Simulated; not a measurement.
# Molecular dynamics of AlH$_{4}$NO

Input:

```yaml
crystal:
  periodic: [false, false, false]
  atoms:
    - { symbol: Al, position_ang: [0.1913, 0.334, -0.0051] }
    - { symbol: H, position_ang: [-0.6875, -1.0136, -1.1965] }
    - { symbol: "N", position_ang: [-0.45, -0.9215, 0.9798] }
    - { symbol: H, position_ang: [-0.7809, -1.3139, -0.2628] }
    - { symbol: O, position_ang: [0.9344, 1.6944, -0.5527] }
    - { symbol: H, position_ang: [-0.5598, -1.2554, 1.9284] }
    - { symbol: H, position_ang: [1.3526, 2.476, -0.8912] }
magnetization:
  spin_polarized: true
basis:
  gaussian: { orbitals: def2-SVP }
hamiltonian:
  xc: pbe0
md:
  timestep: 0.5
  n_steps: 150
  ensemble: nve
  temperature: 100.0
  initial_velocities: maxwell_boltzmann
  seed: 873507
```

Run as:

```bash
$ dft run input.yaml --threads 1 --pin off --max-ram 2048MiB --backend cpu --events-out ev --progress --plain --runs-dir out
```

It starts from a rough guess of a transition structure, not a stationary point.

Output, in part (one step line in 2, the closing report, with atoms numbered from 0):

```
md step     0: t =     0.00 fs  T =   100.0 K  F+E_penalty+E_count = -10186.16791856 eV  E_kin = 0.064630 eV  conserved = -10186.10328856 eV  (29 SCF iters)
md step     2: t =     1.00 fs  T =   124.2 K  F+E_penalty+E_count = -10186.18357153 eV  E_kin = 0.080281 eV  conserved = -10186.10329048 eV  (28 SCF iters)
md step     4: t =     2.00 fs  T =   234.5 K  F+E_penalty+E_count = -10186.25443654 eV  E_kin = 0.151537 eV  conserved = -10186.10289959 eV  (32 SCF iters)
md step     6: t =     3.00 fs  T =   466.3 K  F+E_penalty+E_count = -10186.40369809 eV  E_kin = 0.301355 eV  conserved = -10186.10234302 eV  (32 SCF iters)
md step     8: t =     4.00 fs  T =   868.2 K  F+E_penalty+E_count = -10186.66348084 eV  E_kin = 0.561116 eV  conserved = -10186.10236470 eV  (31 SCF iters)
md step    10: t =     5.00 fs  T =  1430.2 K  F+E_penalty+E_count = -10187.02958693 eV  E_kin = 0.924320 eV  conserved = -10186.10526732 eV  (31 SCF iters)
md step    12: t =     6.00 fs  T =  1912.1 K  F+E_penalty+E_count = -10187.34766888 eV  E_kin = 1.235790 eV  conserved = -10186.11187929 eV  (30 SCF iters)
md step    14: t =     7.00 fs  T =  1980.3 K  F+E_penalty+E_count = -10187.38499753 eV  E_kin = 1.279893 eV  conserved = -10186.10510464 eV  (29 SCF iters)
md step    16: t =     8.00 fs  T =  2314.0 K  F+E_penalty+E_count = -10187.59457942 eV  E_kin = 1.495513 eV  conserved = -10186.09906690 eV  (29 SCF iters)
md step    18: t =     9.00 fs  T =  3203.8 K  F+E_penalty+E_count = -10188.18722915 eV  E_kin = 2.070608 eV  conserved = -10186.11662135 eV  (29 SCF iters)
md step    20: t =    10.00 fs  T =  3437.8 K  F+E_penalty+E_count = -10188.33532401 eV  E_kin = 2.221860 eV  conserved = -10186.11346361 eV  (29 SCF iters)
md step    22: t =    11.00 fs  T =  3016.7 K  F+E_penalty+E_count = -10188.05631326 eV  E_kin = 1.949721 eV  conserved = -10186.10659221 eV  (30 SCF iters)
md step    24: t =    12.00 fs  T =  2513.9 K  F+E_penalty+E_count = -10187.72754114 eV  E_kin = 1.624737 eV  conserved = -10186.10280368 eV  (30 SCF iters)
md step    26: t =    13.00 fs  T =  2297.1 K  F+E_penalty+E_count = -10187.58600033 eV  E_kin = 1.484594 eV  conserved = -10186.10140665 eV  (30 SCF iters)
md step    28: t =    14.00 fs  T =  2490.5 K  F+E_penalty+E_count = -10187.71260339 eV  E_kin = 1.609614 eV  conserved = -10186.10298904 eV  (29 SCF iters)
md step    30: t =    15.00 fs  T =  2928.6 K  F+E_penalty+E_count = -10188.00147304 eV  E_kin = 1.892783 eV  conserved = -10186.10869012 eV  (30 SCF iters)
md step    32: t =    16.00 fs  T =  3093.9 K  F+E_penalty+E_count = -10188.11654212 eV  E_kin = 1.999563 eV  conserved = -10186.11697868 eV  (29 SCF iters)
md step    34: t =    17.00 fs  T =  2510.7 K  F+E_penalty+E_count = -10187.72958689 eV  E_kin = 1.622682 eV  conserved = -10186.10690493 eV  (30 SCF iters)
md step    36: t =    18.00 fs  T =  2224.1 K  F+E_penalty+E_count = -10187.53375778 eV  E_kin = 1.437463 eV  conserved = -10186.09629454 eV  (30 SCF iters)
md step    38: t =    19.00 fs  T =  2853.3 K  F+E_penalty+E_count = -10187.96180285 eV  E_kin = 1.844069 eV  conserved = -10186.11773358 eV  (31 SCF iters)
md step    40: t =    20.00 fs  T =  2885.8 K  F+E_penalty+E_count = -10187.97770716 eV  E_kin = 1.865064 eV  conserved = -10186.11264270 eV  (31 SCF iters)
md step    42: t =    21.00 fs  T =  2347.0 K  F+E_penalty+E_count = -10187.62124525 eV  E_kin = 1.516839 eV  conserved = -10186.10440652 eV  (31 SCF iters)
md step    44: t =    22.00 fs  T =  1914.1 K  F+E_penalty+E_count = -10187.33837279 eV  E_kin = 1.237059 eV  conserved = -10186.10131405 eV  (31 SCF iters)
md step    46: t =    23.00 fs  T =  1904.2 K  F+E_penalty+E_count = -10187.33194128 eV  E_kin = 1.230714 eV  conserved = -10186.10122691 eV  (30 SCF iters)
md step    48: t =    24.00 fs  T =  2326.4 K  F+E_penalty+E_count = -10187.60735942 eV  E_kin = 1.503544 eV  conserved = -10186.10381504 eV  (31 SCF iters)
md step    50: t =    25.00 fs  T =  2905.6 K  F+E_penalty+E_count = -10187.98927651 eV  E_kin = 1.877907 eV  conserved = -10186.11136969 eV  (31 SCF iters)
md step    52: t =    26.00 fs  T =  2997.6 K  F+E_penalty+E_count = -10188.05549424 eV  E_kin = 1.937324 eV  conserved = -10186.11817046 eV  (30 SCF iters)
md step    54: t =    27.00 fs  T =  2462.3 K  F+E_penalty+E_count = -10187.68746087 eV  E_kin = 1.591408 eV  conserved = -10186.09605304 eV  (30 SCF iters)
md step    56: t =    28.00 fs  T =  2869.8 K  F+E_penalty+E_count = -10187.96195252 eV  E_kin = 1.854746 eV  conserved = -10186.10720638 eV  (30 SCF iters)
md step    58: t =    29.00 fs  T =  3563.8 K  F+E_penalty+E_count = -10188.42243323 eV  E_kin = 2.303255 eV  conserved = -10186.11917800 eV  (29 SCF iters)
md step    60: t =    30.00 fs  T =  3363.8 K  F+E_penalty+E_count = -10188.28267066 eV  E_kin = 2.174003 eV  conserved = -10186.10866733 eV  (29 SCF iters)
md step    62: t =    31.00 fs  T =  2891.5 K  F+E_penalty+E_count = -10187.97125363 eV  E_kin = 1.868779 eV  conserved = -10186.10247497 eV  (29 SCF iters)
md step    64: t =    32.00 fs  T =  2718.2 K  F+E_penalty+E_count = -10187.85815740 eV  E_kin = 1.756752 eV  conserved = -10186.10140550 eV  (30 SCF iters)
md step    66: t =    33.00 fs  T =  2970.8 K  F+E_penalty+E_count = -10188.02304961 eV  E_kin = 1.920029 eV  conserved = -10186.10302080 eV  (30 SCF iters)
md step    68: t =    34.00 fs  T =  3496.4 K  F+E_penalty+E_count = -10188.36686155 eV  E_kin = 2.259755 eV  conserved = -10186.10710647 eV  (30 SCF iters)
md step    70: t =    35.00 fs  T =  3887.4 K  F+E_penalty+E_count = -10188.62786311 eV  E_kin = 2.512415 eV  conserved = -10186.11544762 eV  (30 SCF iters)
md step    72: t =    36.00 fs  T =  3490.8 K  F+E_penalty+E_count = -10188.37347888 eV  E_kin = 2.256102 eV  conserved = -10186.11737679 eV  (30 SCF iters)
md step    74: t =    37.00 fs  T =  2562.1 K  F+E_penalty+E_count = -10187.74958456 eV  E_kin = 1.655907 eV  conserved = -10186.09367786 eV  (27 SCF iters)
md step    76: t =    38.00 fs  T =  2725.5 K  F+E_penalty+E_count = -10187.86915722 eV  E_kin = 1.761463 eV  conserved = -10186.10769444 eV  (30 SCF iters)
md step    78: t =    39.00 fs  T =  3169.1 K  F+E_penalty+E_count = -10188.16337598 eV  E_kin = 2.048178 eV  conserved = -10186.11519831 eV  (30 SCF iters)
md step    80: t =    40.00 fs  T =  2988.5 K  F+E_penalty+E_count = -10188.03860832 eV  E_kin = 1.931493 eV  conserved = -10186.10711486 eV  (31 SCF iters)
md step    82: t =    41.00 fs  T =  2674.9 K  F+E_penalty+E_count = -10187.83122258 eV  E_kin = 1.728758 eV  conserved = -10186.10246472 eV  (31 SCF iters)
md step    84: t =    42.00 fs  T =  2661.5 K  F+E_penalty+E_count = -10187.82158288 eV  E_kin = 1.720130 eV  conserved = -10186.10145251 eV  (31 SCF iters)
md step    86: t =    43.00 fs  T =  3056.0 K  F+E_penalty+E_count = -10188.07822362 eV  E_kin = 1.975118 eV  conserved = -10186.10310595 eV  (31 SCF iters)
md step    88: t =    44.00 fs  T =  3687.5 K  F+E_penalty+E_count = -10188.49184653 eV  E_kin = 2.383239 eV  conserved = -10186.10860748 eV  (31 SCF iters)
md step    90: t =    45.00 fs  T =  4032.9 K  F+E_penalty+E_count = -10188.72481319 eV  E_kin = 2.606474 eV  conserved = -10186.11833955 eV  (30 SCF iters)
md step    92: t =    46.00 fs  T =  3438.0 K  F+E_penalty+E_count = -10188.33452453 eV  E_kin = 2.221996 eV  conserved = -10186.11252846 eV  (27 SCF iters)
md step    94: t =    47.00 fs  T =  2689.1 K  F+E_penalty+E_count = -10187.83312838 eV  E_kin = 1.737983 eV  conserved = -10186.09514576 eV  (29 SCF iters)
md step    96: t =    48.00 fs  T =  2882.9 K  F+E_penalty+E_count = -10187.97742340 eV  E_kin = 1.863199 eV  conserved = -10186.11422487 eV  (30 SCF iters)
md step    98: t =    49.00 fs  T =  2818.1 K  F+E_penalty+E_count = -10187.93239137 eV  E_kin = 1.821348 eV  conserved = -10186.11104315 eV  (30 SCF iters)
md step   100: t =    50.00 fs  T =  2371.2 K  F+E_penalty+E_count = -10187.63715057 eV  E_kin = 1.532480 eV  conserved = -10186.10467069 eV  (29 SCF iters)
md step   102: t =    51.00 fs  T =  2035.6 K  F+E_penalty+E_count = -10187.41867613 eV  E_kin = 1.315590 eV  conserved = -10186.10308598 eV  (29 SCF iters)
md step   104: t =    52.00 fs  T =  1985.8 K  F+E_penalty+E_count = -10187.38652649 eV  E_kin = 1.283401 eV  conserved = -10186.10312571 eV  (30 SCF iters)
md step   106: t =    53.00 fs  T =  2205.5 K  F+E_penalty+E_count = -10187.53055690 eV  E_kin = 1.425424 eV  conserved = -10186.10513315 eV  (27 SCF iters)
md step   108: t =    54.00 fs  T =  2471.0 K  F+E_penalty+E_count = -10187.70849336 eV  E_kin = 1.596984 eV  conserved = -10186.11150958 eV  (30 SCF iters)
md step   110: t =    55.00 fs  T =  2269.5 K  F+E_penalty+E_count = -10187.58110888 eV  E_kin = 1.466762 eV  conserved = -10186.11434648 eV  (30 SCF iters)
md step   112: t =    56.00 fs  T =  1667.8 K  F+E_penalty+E_count = -10187.17481125 eV  E_kin = 1.077877 eV  conserved = -10186.09693473 eV  (30 SCF iters)
md step   114: t =    57.00 fs  T =  1834.3 K  F+E_penalty+E_count = -10187.29283027 eV  E_kin = 1.185482 eV  conserved = -10186.10734834 eV  (30 SCF iters)
md step   116: t =    58.00 fs  T =  2171.9 K  F+E_penalty+E_count = -10187.51754199 eV  E_kin = 1.403692 eV  conserved = -10186.11385024 eV  (30 SCF iters)
md step   118: t =    59.00 fs  T =  1976.4 K  F+E_penalty+E_count = -10187.38430292 eV  E_kin = 1.277352 eV  conserved = -10186.10695119 eV  (30 SCF iters)
md step   120: t =    60.00 fs  T =  1674.1 K  F+E_penalty+E_count = -10187.18493089 eV  E_kin = 1.082003 eV  conserved = -10186.10292797 eV  (29 SCF iters)
md step   122: t =    61.00 fs  T =  1638.4 K  F+E_penalty+E_count = -10187.16096634 eV  E_kin = 1.058900 eV  conserved = -10186.10206646 eV  (31 SCF iters)
md step   124: t =    62.00 fs  T =  1960.8 K  F+E_penalty+E_count = -10187.37077385 eV  E_kin = 1.267249 eV  conserved = -10186.10352474 eV  (30 SCF iters)
md step   126: t =    63.00 fs  T =  2494.0 K  F+E_penalty+E_count = -10187.71990974 eV  E_kin = 1.611886 eV  conserved = -10186.10802380 eV  (30 SCF iters)
md step   128: t =    64.00 fs  T =  2809.3 K  F+E_penalty+E_count = -10187.93162275 eV  E_kin = 1.815657 eV  conserved = -10186.11596586 eV  (29 SCF iters)
md step   130: t =    65.00 fs  T =  2362.6 K  F+E_penalty+E_count = -10187.63917013 eV  E_kin = 1.526975 eV  conserved = -10186.11219519 eV  (29 SCF iters)
md step   132: t =    66.00 fs  T =  1816.5 K  F+E_penalty+E_count = -10187.26736719 eV  E_kin = 1.173983 eV  conserved = -10186.09338394 eV  (30 SCF iters)
md step   134: t =    67.00 fs  T =  2362.6 K  F+E_penalty+E_count = -10187.64053116 eV  E_kin = 1.526946 eV  conserved = -10186.11358475 eV  (30 SCF iters)
md step   136: t =    68.00 fs  T =  2692.6 K  F+E_penalty+E_count = -10187.85553873 eV  E_kin = 1.740226 eV  conserved = -10186.11531227 eV  (26 SCF iters)
md step   138: t =    69.00 fs  T =  2291.2 K  F+E_penalty+E_count = -10187.58820716 eV  E_kin = 1.480794 eV  conserved = -10186.10741270 eV  (30 SCF iters)
md step   140: t =    70.00 fs  T =  1728.5 K  F+E_penalty+E_count = -10187.22030459 eV  E_kin = 1.117156 eV  conserved = -10186.10314884 eV  (31 SCF iters)
md step   142: t =    71.00 fs  T =  1414.3 K  F+E_penalty+E_count = -10187.01581339 eV  E_kin = 0.914058 eV  conserved = -10186.10175495 eV  (31 SCF iters)
md step   144: t =    72.00 fs  T =  1478.1 K  F+E_penalty+E_count = -10187.05866664 eV  E_kin = 0.955299 eV  conserved = -10186.10336784 eV  (31 SCF iters)
md step   146: t =    73.00 fs  T =  1740.3 K  F+E_penalty+E_count = -10187.23495572 eV  E_kin = 1.124728 eV  conserved = -10186.11022773 eV  (32 SCF iters)
md step   148: t =    74.00 fs  T =  1624.7 K  F+E_penalty+E_count = -10187.16623911 eV  E_kin = 1.050042 eV  conserved = -10186.11619749 eV  (32 SCF iters)
md step   150: t =    75.00 fs  T =  1005.6 K  F+E_penalty+E_count = -10186.74651493 eV  E_kin = 0.649919 eV  conserved = -10186.09659636 eV  (30 SCF iters)
Total energy: -10186.74654077 eV, -374.3560305485 hartree
Atom 0 at    -0.005579     0.133796    -0.600502 Å, force     0.981784     0.886390     2.208456 eV/Å
Atom 1 at    -0.024883     0.257617    -2.422351 Å, force    -0.313280    -0.630361     2.143961 eV/Å
Atom 2 at    -0.175760    -0.541126     1.299978 Å, force     3.145477     5.973933   -10.879970 eV/Å
Atom 3 at    -0.537533    -1.121089     1.860023 Å, force    -3.519164    -5.675755     5.791089 eV/Å
Atom 4 at     0.912632     1.525771     0.111156 Å, force    -0.838608    -1.169998    -0.903141 eV/Å
Atom 5 at     0.385175     0.260390     1.471640 Å, force     0.521617     0.595299     1.815878 eV/Å
Atom 6 at     1.306280     2.245988    -0.379926 Å, force     0.022174     0.020491    -0.176273 eV/Å
Dipole moment:    -0.105367    -0.057515    -0.285348 e Å
```

All steps were run. The conserved energy stayed within 2.4 meV per atom of its start (net change 0.96 meV per atom), so the integration is sound. The system heated up, since it started high on the potential surface and ran downhill. A run of 0.075 ps of so small a system gives no equilibrium averages. The orbitals stay closed-shell, which can raise the energy where a bond breaks towards radicals; this wasn't checked here.

The step under study would form H2–H4 and break Al1–H2, N3–H4. These pairs go: H2–H4 0.99 → 4.53 Å, Al1–H2 2.00 → 1.83 Å, N3–H4 1.34 → 0.88 Å. In the last frame they stand as before the step (other bonds may differ from the relaxed reactants and products). It ends as one piece, AlH4NO. Pairs count as bonded within 1.25 times the sum of covalent radii (0.12 Å more for H–H).

Last frame:

```xyz
7
Properties=species:S:1:pos:R:3
Al -0.006 0.134 -0.601
H -0.025 0.258 -2.422
N -0.176 -0.541 1.300
H -0.537 -1.121 1.860
O 0.913 1.526 0.111
H 0.385 0.260 1.472
H 1.306 2.246 -0.380
```

The run took 7.2 min on 1 thread of Arm Neoverse V1 (shared host), peak memory 0.15 GiB.
